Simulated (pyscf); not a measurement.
Single points on ωB97X-D3(BJ)/def2-SVP structures (PySCF, gas phase).

Q: H₂Si=S → :Si=S [singlet] + hydrogen (H₂)
Surface: singlet. Broken: H–Si, H–Si. Formed: H–H. Give ΔE‡ and ΔE from ωB97M-D3(BJ)/def2-TZVP, relative to the reactant's lowest minimum found.

A: ΔE‡ = 313.4 kJ/mol, ΔE = +39.4 kJ/mol. Zero-point energy shifts the barrier by -12.2 kJ/mol. It is a 1,1-elimination, with an imaginary mode of 1735i cm⁻¹. The same reactants have a lower exit, to :HSi–SH [singlet] (barrier +238.3 kJ/mol at ωB97M-D3(BJ)/def2-TZVP, against +313.4 kJ/mol here). That lower saddle was run closed-shell, and its restricted solution is unstable, so a spin-unrestricted treatment may put its barrier lower still. This is the saddle that the search found; another between the same sides may lie lower.
